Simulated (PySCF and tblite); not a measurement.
The numbers below are computed, except where a source is named.
**C₅H₆O, numbered as in [CH:1]#[C:2][CH2:3][CH2:4][CH:5]=[O:6]: conformational analysis**

Geometries PBE0-D3(BJ)/def2-SVP; weights from PBE0-D3(BJ)/def2-TZVP energies and GFN2-xTB thermal corrections, with symmetry numbers and mirror pairs. Conformers within 4 kcal/mol (GFN2-xTB free energy) were kept, 7 at most. GIAO shieldings: PBE0/pcSseg-1. Couplings: B3LYP/pcSseg-1 with pcJ-1 on H (gas phase; spin-dipole term only for pairs with B, N, F, Si or P). Shifts are against TMS (¹H), TMS (¹³C) at the same level. Codes: tblite and PySCF.

Torsions listed: C2–C3–C4–C5, C3–C4–C5–O6. Of a mirror pair one member is shown.

```tsv
conformer	shape	symmetry	E(GFN2) kcal/mol	E(DFT) kcal/mol	G(298.15 K) kcal/mol	weight %	dipole D
1	179°, -1°	Cs	0.00	0.00	0.00	65.2	2.23
2	-75°, -10°	C1 (pair)	0.85	1.11	0.74	18.8	2.84
3	63°, 138°	C1 (pair)	0.24	1.70	1.43	5.9	2.59
4	-63°, 144°	C1 (pair)	0.49	1.81	1.44	5.8	2.88
5	175°, 132°	C1 (pair)	0.53	1.96	1.60	4.4	2.30
```

Weights (%) against temperature:

```tsv
T (K)	1	2	3	4	5	S(mix) cal/mol/K
220	81.2	12.1	2.5	2.4	1.7	1.61
260	72.6	16.0	4.2	4.1	3.1	2.16
298.15	65.2	18.8	5.9	5.8	4.4	2.59
340	58.1	21.1	7.6	7.4	5.8	2.96
380	52.6	22.6	9.0	8.9	7.0	3.22
```

Averaged shifts at 298.15 K. ¹H: 9.82 (H5, 1H), 2.44 (H4, 2H), 2.37 (H3, 2H), 1.85 (H1, 1H) ppm. ¹³C: 203.0 (C5), 85.8 (C2), 75.5 (C1), 47.1 (C4), 13.0 (C3) ppm.

Coordinates of conformer 1 (Å):

```xyz
12

C     2.799    0.131   -0.511
C     1.651    0.390   -0.225
C     0.265    0.674    0.120
C    -0.603   -0.578    0.173
C    -2.025   -0.292    0.558
O    -2.451    0.801    0.819
H     3.819   -0.088   -0.765
H    -0.162    1.386   -0.605
H     0.219    1.191    1.093
H    -0.201   -1.316    0.890
H    -0.610   -1.106   -0.798
H    -2.693   -1.192    0.593
```

Coordinates of conformer 2 (Å):

```xyz
12

C     2.533    0.289    0.136
C     1.478   -0.286   -0.015
C     0.204   -0.962   -0.225
C    -0.878   -0.035   -0.771
C    -1.434    0.913    0.258
O    -1.201    0.853    1.434
H     3.468    0.797    0.283
H    -0.139   -1.387    0.733
H     0.355   -1.806   -0.918
H    -1.737   -0.620   -1.150
H    -0.519    0.550   -1.633
H    -2.128    1.694   -0.151
```

Shifts are unscaled: against experiment ¹³C can be off by 15 ppm or more and ¹H by 0.8 ppm.

Search and properties took 2.3 min on 1 thread of Arm Neoverse V1, shared host (rough), launched as `OMP_NUM_THREADS=1 python ens_run.py task.json out`.
